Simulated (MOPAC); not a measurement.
**RM1 run of C2HCl3 (trichloroethylene)**

What is the vertical ionisation energy of C2HCl3 (trichloroethylene) at RM1? 

The calculation is run with MOPAC 23.2.5.

2 further runs of the same task are left out: 2 set aside as unsound or not needed.

### Step 1. The system as given

The species is C2HCl3 (6 atoms), meant as a singlet with charge 0. As SMILES, `ClC=C(Cl)Cl`. The shape was relaxed beforehand at RM1.

Bond lengths: Cl1–C2 1.701 Å, C2–C3 1.329 Å, C3–Cl4 1.667 Å, C3–Cl5 1.691 Å, C2–H6 1.092 Å. Angles: Cl1–C2–C3 120.1°, C2–C3–Cl4 124.8°, C2–C3–Cl5 120.5°, Cl4–C3–Cl5 114.7°, Cl1–C2–H6 115.6°, C3–C2–H6 124.3°.

### Step 2. Vibrational wavenumbers at RM1

Contents of job.mop:

```
RM1 FORCE THERMO AUX(PRECISION=9) THREADS=1
C2HCl3 frequencies

Cl    -0.103811 +1    -1.827214 +1     1.017396 +1
C      0.281962 +1    -0.215122 +1     0.636710 +1
C     -0.169363 +1     0.330300 +1    -0.488468 +1
Cl    -1.120679 +1    -0.454283 +1    -1.609778 +1
Cl     0.207771 +1     1.931806 +1    -0.878057 +1
H      0.905320 +1     0.306622 +1     1.366448 +1
```

Started as:

```sh
mopac job.mop
```

job.out:

```text
MOPAC v23.2.5
RM1 CALCULATION RESULTS
[...]
           Empirical Formula: C2 H Cl3  =     6 atoms
      MOLECULAR POINT GROUP   :   Cs
[...]
 DIPOLE           X         Y         Z       TOTAL
 POINT-CHG.     0.394    -1.104    -0.000     1.172
 HYBRID        -0.058     0.218     0.000     0.225
 SUM            0.336    -0.887    -0.000     0.948
          GRADIENT NORM =   0.08077
[...]
          ZERO POINT ENERGY      14.482 KCAL/MOL
[...]
 FREQUENCY           145.65         Cl1 -- C 2         +16.9% (155.5%)      0.0%
[...]
 FREQUENCY           175.16         Cl1 -- C 2         +30.7% (204.0%)      0.0%
[...]
 FREQUENCY           870.54         C 2 -- H 6         +73.5% ( 96.0%)      0.0%
[...]
 FREQUENCY          1180.67         C 2 -- H 6         +86.2% ( 96.0%)      0.0%
[...]
 FREQUENCY          1717.07         C 2 -- C 3         +37.5% (100.7%)    100.0%
[...]
 FREQUENCY          3079.06         C 2 -- H 6         +96.8% (100.0%)    100.0%
[...]
   TEMP. (K)   PARTITION FUNCTION   H.O.F.    ENTHALPY  HEAT CAPACITY ENTROPY
                                   KCAL/MOL   CAL/MOLE    CAL/K/MOL  CAL/K/MOL
 298.00  VIB.     0.8361D+01                  1811.7081    12.1337    10.2995
         ROT.     0.3206D+06                   888.2803     2.9808    28.1748
         INT.     0.2681D+07                  2699.9884    15.1145    38.4742
         TRA.     0.1456D+28                  1480.4672     4.9680    40.5295
         TOT.                       -3.597    4180.4555    20.0825    79.0037
 200.00  VIB.     0.3097D+01                   780.2564     8.7162     6.1477
         ROT.     0.1763D+06                   596.1613     2.9808    26.9861
[...]
           FORCE CONSTANT IN CARTESIAN COORDINATES (Millidynes/A)
    ATOM   CHEMICAL       X               Y               Z
   NUMBER   SYMBOL  FORCE CONSTANT  FORCE CONSTANT  FORCE CONSTANT
      1      Cl        2.665893        0.450250        0.152221
      2       C        5.905421       12.374081        1.655055
      3       C        5.127350        9.497488        1.411875
      4      Cl        0.849293        2.456004        0.167260
      5      Cl        2.610588        0.448101        0.155322
      6       H        1.641794        4.386728        0.327928
[...]
 * JOB ENDED NORMALLY *
[...]
```

Run time: 0.08 s. Hardware: 1 thread of Arm Neoverse V1, shared host.

### Step 3. The doublet cation: a single-point energy at RM1

Contents of run.mop:

```
RM1 CHARGE=1 1SCF UHF DOUBLET DISP THREADS=1 AUX(PRECISION=6)
C2HCl3

Cl -0.103811 1 -1.827214 1 1.017396 1
C 0.281962 1 -0.215122 1 0.636710 1
C -0.169363 1 0.330300 1 -0.488468 1
Cl -1.120679 1 -0.454283 1 -1.609778 1
Cl 0.207771 1 1.931806 1 -0.878057 1
H 0.905320 1 0.306622 1 1.366448 1
```

Started as:

```sh
mopac run.mop
```

run.out:

```text
MOPAC v23.2.5
RM1 CALCULATION RESULTS
[...]
           Empirical Formula: C2 H Cl3  =     6 atoms
      MOLECULAR POINT GROUP   :   Cs
[...]
     SCF FIELD WAS ACHIEVED
[...]
                              SUM =        219.87895 KCAL/MOL = FINAL HEAT OF FORMATION
          TOTAL ENERGY            =      -1406.42251 EV
          ELECTRONIC ENERGY       =      -3385.19586 EV
          CORE-CORE REPULSION     =       1978.77335 EV
          COSMO AREA              =        128.42 SQUARE ANGSTROMS
          COSMO VOLUME            =        117.78 CUBIC ANGSTROMS
          IONIZATION POTENTIAL    =         16.523283 EV
          ALPHA SOMO LUMO (EV)    =        -16.523 -7.101
          BETA  SOMO LUMO (EV)    =        -16.909 -9.345
          NO. OF ALPHA ELECTRONS  =         15
          NO. OF BETA  ELECTRONS  =         14
          MOLECULAR WEIGHT        =        131.3889         POINT GROUP:  Cs
[...]
                             CARTESIAN COORDINATES
   1   Cl       -0.103811000    -1.827214000     1.017396000
   2    C        0.281962000    -0.215122000     0.636710000
   3    C       -0.169363000     0.330300000    -0.488468000
   4   Cl       -1.120679000    -0.454283000    -1.609778000
   5   Cl        0.207771000     1.931806000    -0.878057000
   6    H        0.905320000     0.306622000     1.366448000
           Empirical Formula: C2 H Cl3  =     6 atoms
      MOLECULAR POINT GROUP   :   Cs
[...]
              NET ATOMIC CHARGES AND DIPOLE CONTRIBUTIONS
  ATOM NO.   TYPE          CHARGE      No. of ELECS.   s-Pop       p-Pop
    1         Cl           0.222787        6.7772     1.99298     4.78423
    2          C           0.059966        3.9400     1.22267     2.71736
    3          C           0.064290        3.9357     1.19475     2.74096
    4         Cl           0.225098        6.7749     1.99224     4.78266
    5         Cl           0.203505        6.7965     1.99300     4.80349
    6          H           0.224355        0.7756     0.77564
 DIPOLE           X         Y         Z       TOTAL
 POINT-CHG.     1.120     0.204     1.785     2.117
 HYBRID        -0.119    -0.086    -0.147     0.208
 SUM            1.001     0.118     1.638     1.923
[...]
                    (S**2)  =    0.758913
[...]
 * JOB ENDED NORMALLY *
[...]
```

Run time: 0.02 s. Hardware: 1 thread of Arm Neoverse V1, shared host.

### Step 4. Summary of results

Level: RM1.

| quantity | value |
| --- | --- |
| run 2, RM1: heat of formation | -3.6 kcal/mol |
| run 2, RM1: lowest harmonic wavenumber | 146 cm⁻¹ |
| run 2, RM1: highest harmonic wavenumber | 3079 cm⁻¹ |
| run 2, RM1: zero-point energy | 60.6 kJ/mol |
| doublet cation: total energy | -51.68507 Eh |
| doublet cation: HOMO energy (over α and β) | -16.52 eV |
| doublet cation: LUMO energy (over α and β) | -9.35 eV |
| doublet cation: heat of formation | 219.9 kcal/mol |
| doublet cation: ⟨S²⟩ | 0.759 |
| vertical ionisation energy (to the doublet cation) | 9.691 eV |

In words: The vertical ionisation energy comes to 9.69 eV (223 kcal/mol). All 12 modes (run 2, RM1) are real, so the shape is a minimum at this level.
